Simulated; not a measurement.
# Si2HS (doublet): from a generated start to a stationary point

Computed with an electronic-structure code, Gaussian basis. Level: UKS PBE0/def2-TZVP.

## Step 1: Starting geometry

4 atoms, charge 0, spin multiplicity 2.

Atoms are counted from 1 here; the program's logs count them from 0.

Bond lengths: Si1–S2 2.180 Å, Si1–H4 1.478 Å, S2–Si3 2.177 Å. Angles: S2–Si1–H4 90.8°, Si1–S2–Si3 107.7°.

As a file:

| atom | x (Å) | y (Å) | z (Å) |
| --- | --- | --- | --- |
| Si1 | -1.7422 | -0.4263 | -0.0032 |
| S2 | 0.0540 | 0.8093 | 0.0060 |
| Si3 | 1.7738 | -0.5256 | -0.0039 |
| H4 | -2.5977 | 0.7794 | 0.0058 |

The start was built by rule and, where that kept it together, relaxed with GFN2-xTB. Sticks and bond lists go by distance. 

## Step 2: Relaxation

in.yaml reads:

```yaml
crystal:
  periodic: [false, false, false]
  atoms:
    - {symbol: Si, position_ang: [-1.742246, -0.426285, -0.003219]}
    - {symbol: S, position_ang: [0.053976, 0.809273, 0.006044]}
    - {symbol: Si, position_ang: [1.773848, -0.525626, -0.003888]}
    - {symbol: H, position_ang: [-2.597685, 0.779362, 0.005766]}
basis:
  gaussian: {orbitals: def2-TZVP}
magnetization: {spin_polarized: true, initial_magnetization: 1}
hamiltonian: {xc: pbe0}
relax: {f_tol: 0.004, max_steps: 80}
```

The run is started by

```sh
$ dft run in.yaml --threads 1 --pin off --events-out ev --progress --plain --max-ram 2176MiB
```

Q: Estimate wall time and peak memory on 1 thread of Arm Neoverse N1, shared host.

About 2.8 min, with a peak of 0.38 GiB.
